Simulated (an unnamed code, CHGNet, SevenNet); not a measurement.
**Chalcopyrite CdSnP2: properties by level of theory**

```
level (code)         lattice constant a (Å)  c axis length (Å)
-------------------  ----------------------  -----------------
CHGNet 0.3.0                          5.985             11.799
SevenNet-l3i5                         5.986             11.724
revPBE (unnamed code)                       6.027             11.799
PBE-D3(BJ) (unnamed code)                   5.905             11.570
r²SCAN (unnamed code)                       5.933             11.600
```

Caveats: the relaxation could not lower the start's symmetry, so the cell can be a saddle point above a distorted one (CHGNet 0.3.0, SevenNet-l3i5, revPBE, PBE-D3(BJ), r²SCAN). The unnamed code's density-functional and Hartree–Fock values are scalar-relativistic unless marked +SOC, with PAW data made under PBE.

The computed numbers hold no vibrational or temperature effects.

The unnamed code is a first-principles code.
